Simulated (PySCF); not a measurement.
# How the method moves the HOMO and LUMO of `C/C(F)=C\F`

Species: C3H4F2.
Numbering: `[CH3:1]/[C:2]([F:3])=[CH:4]\[F:5]` (hydrogens: H6, H7, H8 on C1; H9 on C4)

Cartesian coordinates in Å at the PBE0-D3(BJ)/def2-SVP level; atoms count from 1:
```
atom  x, y, z in Å
C1    -1.142   -0.016    0.058
C2     0.264    0.448    0.051
F3     0.425    1.764    0.234
C4     1.356   -0.297   -0.119
F5     1.266   -1.614   -0.306
H6    -1.625    0.230    1.017
H7    -1.184   -1.101   -0.095
H8    -1.715    0.483   -0.740
H9     2.371    0.104   -0.119
```

Basis pcSseg-2 throughout (PySCF), one geometry. Isolated species at its PBE0-D3(BJ)/def2-SVP geometry, gas phase.

How do the orbital energies, the gap and the dipole change with the method?

```tsv
method	kind	HOMO (eV)	LUMO (eV)	gap (eV)	μ (D)	SCF cycles
BLYP	GGA	-5.72	-0.49	5.24	0.67	15
OPBE	GGA	-5.75	-0.42	5.33	0.67	15
B97-D	GGA	-5.80	-0.48	5.32	0.67	15
PBE	GGA	-5.82	-0.56	5.26	0.68	15
KT2	GGA	-5.86	-0.51	5.35	0.69	15
KT3	GGA	-5.89	-0.53	5.36	0.67	16
BP86	GGA	-5.91	-0.63	5.28	0.68	15
LDA	LDA	-6.00	-0.78	5.22	0.73	14
B97-2	global hybrid	-6.86	0.38	7.24	0.68	14
B3LYP	global hybrid	-6.93	0.15	7.07	0.68	13
PBE0	global hybrid	-7.12	0.44	7.56	0.69	13
mPW1PW91	global hybrid	-7.15	0.42	7.56	0.69	13
BHandHLYP	global hybrid	-8.32	1.22	9.54	0.70	12
CAM-B3LYP	range-separated hybrid	-8.53	1.40	9.93	0.69	12
wB97X-D	range-separated hybrid	-8.98	2.27	11.24	0.69	12
LC-wPBE	range-separated hybrid	-9.85	2.56	12.40	0.69	12
HF	Hartree–Fock	-10.01	2.79	12.79	0.70	10
```

The HOMO spans 4.29 eV, from BLYP down to HF, and the gap runs from 5.22 eV (LDA) to 12.79 eV (HF). Over the methods BLYP (0 %), OPBE (0 %), B97-D (0 %), PBE (0 %), KT2 (0 %), KT3 (0 %), BP86 (0 %), LDA (0 %), B97-2 (21 %), B3LYP (20 %), PBE0 (25 %), mPW1PW91 (25 %), BHandHLYP (50 %), HF (100 %), a straight line through the gap against the share of exact exchange rises by 0.77 eV for each 10 % (correlation coefficient 0.996). The dipole ranges from 0.67 D (KT3) to 0.73 D (LDA). This basis has no diffuse functions.

Timing: 17 timed runs behind this (inputs of 9 atoms) needed 15 to 45 s of wall time each (median 32 s), on one thread of Arm Neoverse N1 or Arm Neoverse V1. Among them: HF/pcSseg-2 NMR shielding, 15 s; BHandHLYP/pcSseg-2 NMR shielding, 19 s; CAM-B3LYP/pcSseg-2 NMR shielding, 26 s; BLYP/pcSseg-2 NMR shielding, 39 s; PBE/pcSseg-2 NMR shielding, 39 s; KT3/pcSseg-2 NMR shielding, 45 s. This isn't a like-for-like benchmark. The hosts were shared with other jobs, which can slow a run.
